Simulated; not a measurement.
System: PH₃ (charge 0, triplet). 
Coordinates optimised at B3LYP-D3(BJ)/def2-TZVP:
```xyz
4

P     -0.0702     0.0069     0.0178
H      0.0448     1.5445     0.0807
H      1.2917    -0.1273    -0.3269
H     -0.2829    -1.5211    -0.0205
```
Charge 0, spin multiplicity 3.

Basis-set convergence of Hartree-Fock and MP2 correlation energies (hartree) with the program. Conventions: valence correlation only, UHF/UKS for unpaired electrons, spin-orbit terms neglected. Non-relativistic.

```tsv
basis	functions	E(HF)	E(corr, MP2)
cc-pV(D+d)Z	38	-342.36820	-0.11584
cc-pV(T+d)Z	81	-342.38314	-0.14758
cc-pV(Q+d)Z	154	-342.38695	-0.15838
```

Q: Extrapolate the correlation energy of the two largest sets (X = 3 and 4) as X^-3.

A: E(corr) = (64·(-0.15838) - 27·(-0.14758))/37 = -0.1663 Eh, an estimate of the basis-set limit. The largest set recovers 95.3 % of it.
